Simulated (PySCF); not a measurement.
Simulated C 1s region for `C=COC=O`, binding energy against the vacuum level.

Every computed line was given a Gaussian of 0.7 eV full width at half maximum and an area set by the number of equivalent atoms; the highest printed point is 100. Level of theory: delta-SCF UKS SCAN, pcX-2 on the ionised atom, pcseg-1 elsewhere, spin-free X2C (PySCF 2.14.0).

binding energy (eV), intensity and a bar:
```
    289.7          1 
    289.8          1 
    289.9          4 #
    290.0          8 ##
    290.1         17 #####
    290.2         30 #########
    290.3         48 ##############
    290.4         68 ####################
    290.5         87 ##########################
    290.6         99 ##############################
    290.7        100 ##############################
    290.8         91 ###########################
    290.9         73 ######################
    291.0         53 ################
    291.1         34 ##########
    291.2         20 ######
    291.3         10 ###
    291.4          5 #
    291.5          2 #
    291.6          1 
    291.7          1 
    291.8          2 #
    291.9          4 #
    292.0         10 ###
    292.1         19 ######
    292.2         33 ##########
    292.3         52 ################
    292.4         72 ######################
    292.5         90 ###########################
    292.6        100 ##############################
    292.7         99 ##############################
    292.8         88 ##########################
    292.9         69 #####################
    293.0         49 ###############
    293.1         31 #########
    293.2         17 #####
    293.3          9 ###
    293.4          4 #
    293.5          2 
    293.6          1 
    293.7          0 
    293.8          0 
    293.9          1 
    294.0          1 
    294.1          4 #
    294.2          8 ##
    294.3         17 #####
    294.4         30 #########
    294.5         48 ##############
    294.6         68 ####################
    294.7         87 ##########################
    294.8         99 ##############################
    294.9        100 ##############################
    295.0         91 ###########################
    295.1         73 ######################
    295.2         53 ################
    295.3         34 ##########
    295.4         20 ######
    295.5         10 ###
    295.6          5 #
    295.7          2 #
    295.8          1 
    295.9          0
```

Task: Count the maxima, the lines and the sites behind this envelope.

Result: The curve has 3 maxima (at 290.7, 292.6 and 294.9 eV). Under it lie 3 lines from 3 inequivalent carbon sites.

Task: Decompose the envelope and assign each component. Numbering: `[CH2:1]=[CH:2][O:3][CH:4]=[O:5]`.

Result: 
| position (eV) | relative area | line | atoms | environment |
| --- | --- | --- | --- | --- |
| 290.66 | 1 | C 1s | C1 | terminal =CH2 carbon |
| 292.64 | 1 | C 1s | C2 | vinylic carbon bearing oxygen |
| 294.86 | 1 | C 1s | C4 | ester carbonyl carbon |

Task: What are the centre and the root-mean-square width of the whole band?

Result: The area-weighted mean of the lines is 292.72 eV. Their own spread about it is 1.72 eV (rms) and each Gaussian has σ = 0.7/2.355 = 0.30 eV; the variances add, which gives 1.74 eV.

Lowest listed C 1s: C1, bonded to C (double bond) and 2 H. Highest, 4.20 eV above it: C4, bonded to O (double bond), O and H.

The curve has no shake-up lines and no vibrational structure. Spin contamination (⟨S²⟩ against 0.75 for a pure doublet) is marked for C 1s of C4 (0.86), which makes this value less certain. The structure is a single GFN2-xTB conformer in the gas phase; no vibrational or solvent corrections.

The values belong to the conformer `[CH2:1]=[CH:2][O:3][CH:4]=[O:5]`: C1–C2–O3–C4 180°, C2–O3–C4–O5 0°.

The PySCF run behind this (9 atoms in its input) took 17 s of wall time on one thread (processor not recorded).
